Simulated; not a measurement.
# C5H7F: single point in a Gaussian basis from a Python script

A script is to give a single point in a Gaussian basis; the system is C5H7F. SMILES: CC1=CC1(C)F.

Computed with the Python package of the program. Level of theory: Hartree-Fock/6-31G*.

## Step 1: Starting point

Bond lengths: C1–C2 1.439 Å, C2–C3 1.298 Å, C2–C4 1.434 Å, C3–C4 1.444 Å, C4–C5 1.488 Å, C4–F6 1.388 Å, C1–H7 1.094 Å, C1–H8 1.094 Å, C1–H9 1.094 Å, C3–H10 1.060 Å, C5–H11 1.095 Å, C5–H12 1.096 Å, C5–H13 1.095 Å. Angles (14 of 24 angles, heavy atoms first): C1–C2–C3 155.7°, C1–C2–C4 140.7°, C3–C2–C4 63.6°, C2–C3–C4 62.8°, C2–C4–C3 53.6°, C2–C4–C5 120.6°, C2–C4–F6 116.1°, C3–C4–C5 120.3°, C3–C4–F6 115.9°, C5–C4–F6 116.0°, C2–C1–H7 110.9°, C2–C1–H8 110.9°, C2–C1–H9 110.9°, C2–C3–H10 150.4°.

The script holds or builds the structure itself.

## Step 2: Script

Contents of energy_c5h7f.py:

```python
"""Electronic structure of the C5H7F molecule."""

import json

import dft as az
import numpy as np
import pandas as pd

geometry_ang = [
    ("C", (1.8069, -0.2504, -0.6386)),
    ("C", (0.5211, 0.3691, -0.4582)),
    ("C", (-0.4931, 1.109, -0.7893)),
    ("C", (-0.5286, 0.4836, 0.5114)),
    ("C", (-1.4472, -0.6578, 0.7704)),
    ("F", (-0.2732, 1.3175, 1.5916)),
    ("H", (1.7227, -1.3405, -0.6021)),
    ("H", (2.5041, 0.0637, 0.1438)),
    ("H", (2.2398, 0.0224, -1.6057)),
    ("H", (-0.9809, 1.7474, -1.4806)),
    ("H", (-1.037, -1.2957, 1.5602)),
    ("H", (-1.6158, -1.2822, -0.1146)),
    ("H", (-2.4188, -0.2861, 1.1117)),
]
c5h7f = az.Crystal.molecule()
for symbol, xyz in geometry_ang:
    c5h7f = c5h7f.atom(symbol, xyz)

setup = c5h7f.calculation().basis(gaussian="6-31G*").functional("hf").forces()
trace = []
done = setup.session().plan().execute(on_event=trace.append)
report = done.report
for event in trace:
    if event["event"] == "mean_field_evaluation" and event["data"]["evaluation"] <= 25:
        print("pass {evaluation:3d}  E = {energy_ev:.6f} eV  gradient {gradient_ev:.1e}".format(**event["data"]))

for key in ("converged", "free_energy_ev", "reference_energy_ev", "n_frozen", "n_occupied", "n_virtual"):
    print(f"{key:22s} {report[key]}")

field = report["mean_field"]
print("<S^2> =", round(abs(field["state"]["spin_squared"]), 4), " all-electron relativity setting:", field["relativity"])
print("passes:", field["passes"])
if "symmetry" in field:
    print("occupied orbitals by irrep:", field["symmetry"]["occupied"])

symbols = [site.symbol for site in c5h7f.cartesian_sites]
forces = np.array(report["forces_ev_ang"])
print("largest force", round(float(np.linalg.norm(forces, axis=1).max()), 4), "eV/A, rms", round(float(np.sqrt((forces ** 2).mean())), 4))

charges = report["charge_distribution"]
table = pd.DataFrame({"atom": symbols, "mulliken": charges["mulliken_charges_e"], "lowdin": charges["lowdin_charges_e"]})
print(table.round(3).to_string())
print("dipole (e A):", np.round(charges["dipole_moment_e_ang"], 4) + 0.0)
with open("c5h7f.json", "w") as handle:
    json.dump({k: report[k] for k in ("free_energy_ev", "reference_energy_ev", "n_occupied", "n_virtual")}, handle, indent=1)
```

## Step 3: Launch

On the command line:

```
> python energy_c5h7f.py
```

Output:

```text
pass   1  E = -7963.541209 eV  gradient 3.3e+01
pass   2  E = -7963.548607 eV  gradient 3.3e+01
pass   3  E = -7966.111648 eV  gradient 1.2e+01
pass   4  E = -7966.383378 eV  gradient 3.9e+00
pass   5  E = -7966.421734 eV  gradient 9.0e-01
pass   6  E = -7966.423880 eV  gradient 2.0e-01
pass   7  E = -7966.423667 eV  gradient 2.0e-01
pass   8  E = -7966.423853 eV  gradient 1.6e-04
pass   9  E = -7966.423853 eV  gradient 3.3e-04
pass  10  E = -7966.423853 eV  gradient 1.4e-05
pass  11  E = -7966.423853 eV  gradient 1.4e-05
converged              True
free_energy_ev         -7966.423853066744
reference_energy_ev    -7966.423853066744
n_frozen               0
n_occupied             [23, 23]
n_virtual              [81, 81]
<S^2> = 0.0  all-electron relativity setting: none
passes: {'evaluations': 10, 'products': 21}
occupied orbitals by irrep: [{'A': 23}, {'A': 23}]
largest force 2.0476 eV/A, rms 0.6092
   atom  mulliken  lowdin
0     C    -0.558  -0.274
1     C     0.085  -0.080
2     C    -0.286  -0.121
3     C     0.423  -0.081
4     C    -0.523  -0.295
5     F    -0.439  -0.092
6     H     0.188   0.138
7     H     0.203   0.145
8     H     0.185   0.133
9     H     0.213   0.154
10    H     0.165   0.122
11    H     0.173   0.127
12    H     0.171   0.125
dipole (e A): [ 0.0693 -0.2819 -0.4113]
```

Wall time 3 s (1 thread of Arm Neoverse V1, shared host); peak memory 0.3 GiB.

It wrote c5h7f.json:

```json
{
 "free_energy_ev": -7966.423853066744,
 "reference_energy_ev": -7966.423853066744,
 "n_occupied": [
  23,
  23
 ],
 "n_virtual": [
  81,
  81
 ]
}
```

Lines on the test bed's own set-up are left out of the output.

## Step 4: What the engine kept of the run

From the engine's report, whether the script printed it or not:

```
             item        value
SCF cycles in all           11
         orbitals          104
total energy (eV)  -7966.42385
```

## Step 5: The command-line twin

The engine's input of that run, saved to a file, gives the whole log.

Contents of input.yaml:

```yaml
crystal:
  periodic: [false, false, false]
  atoms:
    - { symbol: C, position_ang: [1.8069, -0.2504, -0.6386] }
    - { symbol: C, position_ang: [0.5211, 0.3691, -0.4582] }
    - { symbol: C, position_ang: [-0.4931, 1.109, -0.7893] }
    - { symbol: C, position_ang: [-0.5286, 0.4836, 0.5114] }
    - { symbol: C, position_ang: [-1.4472, -0.6578, 0.7704] }
    - { symbol: F, position_ang: [-0.2732, 1.3175, 1.5916] }
    - { symbol: H, position_ang: [1.7227, -1.3405, -0.6021] }
    - { symbol: H, position_ang: [2.5041, 0.0637, 0.1438] }
    - { symbol: H, position_ang: [2.2398, 0.0224, -1.6057] }
    - { symbol: H, position_ang: [-0.9809, 1.7474, -1.4806] }
    - { symbol: H, position_ang: [-1.037, -1.2957, 1.5602] }
    - { symbol: H, position_ang: [-1.6158, -1.2822, -0.1146] }
    - { symbol: H, position_ang: [-2.4188, -0.2861, 1.1117] }
basis:
  gaussian: { orbitals: "6-31G*" }
hamiltonian:
  xc: hf
output:
  forces: true
```

On the command line:

```
> dft run input.yaml --threads 1 --pin off --max-ram 4096MiB --backend cpu --events-out ev --progress --plain --runs-dir out
```

Output (excerpt; [...] marks lines left out):

```text
Warning: RAYON_NUM_THREADS=1 ignored (pool sized by the plan → 1); use --threads N
[...]
Functional definition: HF
[...]
1068 factors; integrals over basis functions are off by at most 8.2e-4 eV
[...]
mean field -7966.42385307 eV, -292.7606767642 hartree, gradient 1.4e-5 eV, S^2 0.000000; 0 other end points of the search recorded, 0 dependent functions left out
[...]
reference -7966.42385307 eV, -292.7606767642 hartree; 23, 23 occupied and 81, 81 virtual orbitals, 1068 factors
Total energy: -7966.42385307 eV, -292.7606767642 hartree
Atom 0 at     1.806900    -0.250400    -0.638600 Å, force     1.777942    -0.552886    -0.851968 eV/Å
Atom 1 at     0.521100     0.369100    -0.458200 Å, force    -1.119768     1.192741    -0.245168 eV/Å
Atom 2 at    -0.493100     1.109000    -0.789300 Å, force     1.200230    -0.258723    -0.217231 eV/Å
Atom 3 at    -0.528600     0.483600     0.511400 Å, force    -0.303980     0.372778    -0.524444 eV/Å
Atom 4 at    -1.447200    -0.657800     0.770400 Å, force    -0.858562    -0.538698     1.579155 eV/Å
Atom 5 at    -0.273200     1.317500     1.591600 Å, force    -0.509392    -0.750719     0.204210 eV/Å
Atom 6 at     1.722700    -1.340500    -0.602100 Å, force     0.045884     0.275867     0.072695 eV/Å
Atom 7 at     2.504100     0.063700     0.143800 Å, force    -0.257168    -0.134468    -0.173529 eV/Å
Atom 8 at     2.239800     0.022400    -1.605700 Å, force    -0.025345    -0.156055     0.307200 eV/Å
Atom 9 at    -0.980900     1.747400    -1.480600 Å, force    -0.149133     0.220341    -0.277682 eV/Å
Atom 10 at    -1.037000    -1.295700     1.560200 Å, force    -0.270674     0.063886    -0.143527 eV/Å
Atom 11 at    -1.615800    -1.282200    -0.114600 Å, force     0.279175     0.519544     0.292872 eV/Å
Atom 12 at    -2.418800    -0.286100     1.111700 Å, force     0.190791    -0.253608    -0.022583 eV/Å
Dipole moment:     0.069251    -0.281858    -0.411251 e Å
```

It took 2.9 s on 1 thread of Arm Neoverse V1, shared host; peak memory 0.18 GiB.

Script and command line differ by 0.000 meV in the energy.

## Step 6: Outcome

```
     quantity          value
 total energy  -7966.4239 eV
largest force     2.048 eV/Å
dipole moment         2.42 D
```

Forces reach 2.05 eV/Å, so the atoms aren't at rest. Reading the output:
- The geometry is a force-field or estimated start, not a minimum of this method, and the basis set is short of its limit.
- The Löwdin charges here are taken after orthogonalising the functions within each atom; they differ from plain Löwdin charges, and their signs can be unphysical.
- Early passes use coarser integrals and grids, so their energies can't be compared with the last.
